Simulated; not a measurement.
**Scan of HAlB, quartet**

Starting geometry (PBE0/def2-TZVP stationary point for this spin, not checked as a minimum):

```xyz
3

B     0.0000    0.0000    1.8170
Al    0.0000    0.0000   -0.1200
H     0.0000    0.0000   -1.6970
```

From there Al2, H3 move together along the line of the two atoms named below, all else staying in place; atoms are numbered as listed. Energies are in kJ/mol, counted from the starting geometry at the same level.

Basis 6-31G. Only valence electrons are correlated (noble-gas cores frozen). Prefix R: restricted or restricted open-shell reference; prefix U: unrestricted. Active spaces: valence = (7e, 9o) chosen from the atoms' valence shells.

Coupled cluster chose its determinant by trial CCSD, here up to 1.13 eV above the lowest Hartree–Fock solution of its kind. Runs in a small pair space aren't shown, since their orbitals change along the scan. A value is left out where its run failed or describes another state than the reference as far as symmetry and spin tell, or, spin-broken singlets apart, can't be checked. The reference follows the lowest state, whose symmetry changes from Σ⁻ or Δ to Π between 4.291 and 5.285.

Full CI is exact within this basis and frozen core; it isn't the basis-set limit. The frozen core follows each run's orbitals, which can shift R against U totals by a few meV.

| distance B1-Al2 (Å) | full CI | unpaired electrons (full CI) | error RCCSD(T) | error UCCSDT | error UCCSDTQ | error NEVPT2 (valence space) | error NEVPT4(SD) (valence space) | error MRCISD+Q (valence space) |
| --- | --- | --- | --- | --- | --- | --- | --- | --- |
| 1.513 | 331.8 | 3.03 | -1.2 | -0.5 | -0.1 | 1.2 | 0.2 | 0.2 |
| 1.785 | 39.7 | 3.03 | -0.6 | -0.2 | 0.0 | 0.4 | 0.0 | 0.0 |
| 1.937 | 0.0 | 3.04 | 0.0 | 0.0 | 0.0 | 0.0 | 0.0 | 0.0 |
| 2.169 | 14.9 | 3.06 | 1.3 | 0.6 | 0.1 | -0.2 | 0.1 | 0.0 |
| 2.370 | 59.6 | 3.08 | 3.2 | 1.4 | 0.1 | -0.1 | 0.2 | 0.1 |
| 2.698 | 140.6 | 3.13 | 5.5 | 1.8 | 0.1 | 0.9 | 0.5 | 0.1 |
| 3.167 | 216.4 | 3.23 | 5.7* | 0.6* | 0.0* | 2.6 | 1.1 | 0.0 |
| 3.660 | 244.7 | 3.34 | 3.9 | 0.4* | 0.0* | 2.6 | 1.2 | -0.2 |
| 4.291 | 254.1 | 3.39 | -0.6 | 0.1 | 0.0* | – | – | – |
| 5.285 | 256.5 | 3.08 | -2.3 | -0.8 | -0.1 | 0.4 | 0.6 | -0.6 |
| 6.685 | 258.1 | 3.08 | -2.3 | -0.8 | -0.1 | 0.1 | 0.5 | -0.6 |

An asterisk marks runs whose energy the program itself flagged as in doubt.

Unpaired electrons are Σ n²(2−n)² over natural occupations. Errors are those of relative energies. In total energy the starting point itself misses full CI by: RCCSD(T) 3.2, UCCSDT 0.8, UCCSDTQ 0.0, NEVPT2 (valence space) 16.4, NEVPT4(SD) (valence space) 2.6, MRCISD+Q (valence space) 0.6 kJ/mol.

Spread of the error over the points with a reference, to 6.685 Å (largest less smallest): UCCSDTQ 0.2, MRCISD+Q (valence space) 0.8 (10 of 11 points), NEVPT4(SD) (valence space) 1.2 (10 of 11 points), UCCSDT 2.6, NEVPT2 (valence space) 2.8 (10 of 11 points), RCCSD(T) 8.0 kJ/mol.

MRCISD+Q (valence space) stays parallel to the reference within 0.8 kJ/mol over the points shown.

Cost: 263 timed runs behind this (inputs of 3 atoms) took 0.39 to 67 s of wall time each (median 3.8 s), on one thread of Arm Neoverse N1. For example: PBE/6-31G (10 runs), 0.87 to 13 s each; PBE0/6-31G (11 runs), 1.1 to 6.5 s each; CCSD(T)/6-31G (22 runs), 0.48 to 4.8 s each; CCSDT(Q)/6-31G (22 runs), 2.6 to 11 s each; CCSDTQ/6-31G (22 runs), 19 to 67 s each. Launch command: `dft run in.yaml --threads 1 --pin off --events-out ev --progress --plain --max-ram 2393MiB`. This isn't a like-for-like benchmark. The hosts were shared, so the times are rough. The program was a development build.
